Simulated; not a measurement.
Reactions of C4H5ClO (`C=C1OC1(C)Cl`).

Gas-phase electronic energies from the program, PBE0-D4/def2-TZVP geometries. CCSD(T)/CBS is the MP2 limit (def2-TZVPP, def2-QZVPP) plus CCSD(T) − MP2 in def2-TZVPP, frozen cores. This one scheme is used for every species, atoms too. For atomizations the MP2-based limit and the directly extrapolated one differ by several kJ/mol either way, and by 10 to 25 for some Ge, Se and Sn compounds, so smaller differences from it don't rank the levels. Functionals use def2-TZVPP. Open shells (•) are unrestricted, without spin–orbit coupling. Spin–orbit coupling would lower the free atoms: a little for C, Cl, O. One conformer a species, not always the lowest.

```json
{"reaction": "`C=C1OC1(C)Cl` → 4 C• + Cl• + 5 H• + O•", "CCSD(T)/CBS(def2) (kcal/mol)": "?"}
{"reaction": "`C=C1OC1(C)Cl` → `ClC1=CCOC1`", "CCSD(T)/CBS(def2) (kcal/mol)": "-20.5"}
{"reaction": "`C=C1OC1(C)Cl` → `C=C(C=O)CCl`", "CCSD(T)/CBS(def2) (kcal/mol)": "-25.9"}
{"reaction": "`C=C1OC1(C)Cl` → `CC(=C=O)CCl`", "CCSD(T)/CBS(def2) (kcal/mol)": "-24.6"}
{"reaction": "`C=C1OC1(C)Cl` → `OC1=C(CCl)C1`", "CCSD(T)/CBS(def2) (kcal/mol)": "?"}
{"reaction": "`C=C1OC1(C)Cl` → `C=C(C)C(=O)Cl`", "CCSD(T)/CBS(def2) (kcal/mol)": "-36.3"}
{"reaction": "`C=C1OC1(C)Cl` + CH₄ → `C=C1OC1(C)C` + HCl", "CCSD(T)/CBS(def2) (kcal/mol)": "-6.8"}
```

(1) Fill in the missing values. (Estimate.)

Largest T1 diagnostic: 0.014, for `C=C(C)C(=O)Cl`.

## Answers

(1) Computed: `C=C1OC1(C)Cl` → 4 C• + Cl• + 5 H• + O•: +1073.7 kcal/mol; `C=C1OC1(C)Cl` → `OC1=C(CCl)C1`: +15.8 kcal/mol.

Wall-clock times of runs on species here (2 to 14 atoms): CCSD(T)/def2-QZVPP single point (2 runs), 0.95 to 4.8 s each on 2 threads; MP2/def2-QZVPP single point (7 runs), 26 to 46 s each on 4 threads; PBE0-D4/def2-TZVP relaxation (9 runs), 0.65 to 46 s each on 2 to 4 threads; CCSD(T)/def2-TZVPP single point (9 runs), 0.25 s to 21 min each on 2 to 4 threads. They ran on various Arm Neoverse and Intel Xeon processors (where recorded). Some hosts were shared, so the times are rough. The program was a development build.
